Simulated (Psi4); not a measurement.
# BF (SMILES [B]F), step by step

We compute a geometry optimisation (singlet BF, B97-3c/def2-mTZVP), then a single-point energy (doublet BF+, UB97-3c/def2-mTZVP), then a structure relaxation (doublet BF+, UB97-3c/def2-mTZVP), then a single-point energy (singlet BF, B97-3c/def2-mTZVP) of BF. 

Program for the calculation: Psi4 1.11.

## (1) The molecule

BF has 2 atoms, charge 0, and is taken as a singlet. SMILES: `[B]F`. Geometry: relaxed at GFN2-xTB. The run starts from this shape.

Bond lengths: B1–F2 1.244 Å.

## (2) A geometry optimisation at B97-3c/def2-mTZVP (density fitting) (run 1)

job.py reads:

```python
import psi4

psi4.set_memory('1600 MB')
psi4.set_num_threads(1)
psi4.set_output_file('psi4.out', False)

mol = psi4.geometry("""
0 1
B
F 1 1.24439
units angstrom
""")

psi4.set_options({
    'reference': 'rks',
})

e = psi4.optimize('b97-3c', molecule=mol)
print('E =', round(e, 9))
print(mol.to_string(dtype='xyz', units='Angstrom'))
```

Launch:

```bash
$ python job.py
```

psi4.out (excerpt; [...] marks lines left out):

```text
[...]
  Running in c2v symmetry.
[...]
  Nuclear repulsion =   19.136263133061178
[...]
  Multiplicity = 1
[...]
  Nalpha       = 7
  Nbeta        = 7
[...]
    Number of basis functions: 38
[...]
   @DF-RKS iter   1:  -124.56964077851643   -3.22298e-01   1.59981e-02 DIIS/ADIIS
[...]
   @DF-RKS iter   6:  -124.61528104482680   -3.41061e-13   7.40925e-09 DIIS
[...]
    Orbital Energies [Eh]
    ---------------------
    Doubly Occupied:
       1A1   -24.327801     2A1    -6.628906     3A1    -1.200530
       4A1    -0.556935     1B2    -0.470413     1B1    -0.470413
       5A1    -0.248880
[...]
  @DF-RKS Final Energy:  -124.61528104482680
   => Energetics <=
    Nuclear Repulsion Energy =             18.7073047765492149
    One-Electron Energy =                -208.6692573095290300
    Two-Electron Energy =                  79.6926221903731715
    DFT Exchange-Correlation Energy =     -14.3408898402321867
    Empirical Dispersion Energy =          -0.0050608619879875
    VV10 Nonlocal Energy =                  0.0000000000000000
    Total Energy =                       -124.6152810448268013
[...]
 Multipole Moments:
 ------------------------------------------------------------------------------------
     Multipole            Electronic (a.u.)      Nuclear  (a.u.)        Total (a.u.)
 ------------------------------------------------------------------------------------
 L = 1.  Multiply by 2.5417464519 to convert [e a0] to [Debye]
 Dipole X            :          0.0000000            0.0000000            0.0000000
 Dipole Y            :          0.0000000            0.0000000            0.0000000
 Dipole Z            :          0.0663961            0.3280014            0.3943975
 Magnitude           :                                                    0.3943975
[...]
  -Total Gradient:
     Atom            X                  Y                   Z
    ------   -----------------  -----------------  -----------------
       1       -0.000000000000     0.000000000000    -0.000030533503
       2        0.000000000000     0.000000000000    -0.000207430298
[...]
    Final optimized geometry and variables:
    Molecular point group: c2v
    Full point group: C_inf_v
    Geometry (in Angstrom), charge = 0, multiplicity = 1:
    B
    F             1    1.272924
[set-up sections that repeat, and orbital energies of the middle runs, are left out above]
```

The script printed:

```text
Optimizer: Optimization complete!
E = -124.615281045
2
0 1 BF
B                     0.000000000000     0.000000000000    -0.805910272730
F                     0.000000000000     0.000000000000     0.467013580523
```

Wall time 8.4 s (1 thread of Intel Xeon at 2.80GHz (Skylake/Cascade Lake), shared host); peak memory 0.27 GiB.

The path in brief:

| step | energy from the first frame kept (eV) | largest force (eV/Å) |
| --- | --- | --- |
| 0 | 0.0000 | 1.5291 |
| 1 | -0.0186 | 0.5192 |
| 2 | -0.0212 | 0.0535 |
| 3 | -0.0212 | 0.0107 |

After the run. Bond lengths: B1–F2 1.273 Å.

## (3) The doublet cation: the energy at UB97-3c/def2-mTZVP (density fitting) (run 2)

bf.in reads:

```
memory 1600 MB

molecule {
  1 2
  B
  F 1 1.272924
  units angstrom
}

set {
  reference uks
}

energy("b97-3c")
```

Launch:

```bash
$ psi4 bf.in bf.out -n 1
```

bf.out (excerpt; [...] marks lines left out):

```text
[...]
  Running in c2v symmetry.
[...]
  Nuclear repulsion =   18.707302619912895
[...]
  Multiplicity = 2
[...]
  Nalpha       = 7
  Nbeta        = 6
[...]
    Number of basis functions: 38
[...]
   @DF-UKS iter   1:  -124.16087218260800    6.51506e-02   1.55907e-02 ADIIS/DIIS
[...]
   @DF-UKS iter   9:  -124.20713524977702   -1.11037e-09   2.62482e-07 DIIS
[...]
   @S^2 Observed:                7.514143973E-01
[...]
    Orbital Energies [Eh]
    ---------------------
    Alpha Occupied:
       1A1   -24.668963     2A1    -7.080202     3A1    -1.529243
       4A1    -0.879919     1B2    -0.788077     1B1    -0.788077
       5A1    -0.661540
    Alpha Virtual:
       2B2    -0.434285     2B1    -0.434285     6A1    -0.201735
       7A1    -0.146517     3B1    -0.106275     3B2    -0.106275
       8A1    -0.021088     4B2     0.277723     4B1     0.277723
       9A1     0.287016    10A1     0.402342    11A1     0.475505
       5B1     0.518675     5B2     0.518675    12A1     0.569953
       1A2     0.953004    13A1     0.953004     6B1     0.972450
[...]
  @DF-UKS Final Energy:  -124.20713524977702
   => Energetics <=
    Nuclear Repulsion Energy =             18.7073026199128947
    One-Electron Energy =                -203.7680121104296234
    Two-Electron Energy =                  74.9060280668081333
    DFT Exchange-Correlation Energy =     -14.0473929664818282
    Empirical Dispersion Energy =          -0.0050608595866000
    VV10 Nonlocal Energy =                  0.0000000000000000
    Total Energy =                       -124.2071352497770249
[...]
 Multipole Moments:
 ------------------------------------------------------------------------------------
     Multipole            Electronic (a.u.)      Nuclear  (a.u.)        Total (a.u.)
 ------------------------------------------------------------------------------------
 L = 1.  Multiply by 2.5417464519 to convert [e a0] to [Debye]
 Dipole X            :          0.0000000            0.0000000            0.0000000
 Dipole Y            :          0.0000000            0.0000000            0.0000000
 Dipole Z            :         -1.7254779            0.3280014           -1.3974765
 Magnitude           :                                                    1.3974765
[...]
```

Run time: 4.8 s. Hardware: 1 thread of Intel Xeon at 2.80GHz (Skylake/Cascade Lake), shared host; peak memory 0.25 GiB.

(Continued in part 2 of 2.)
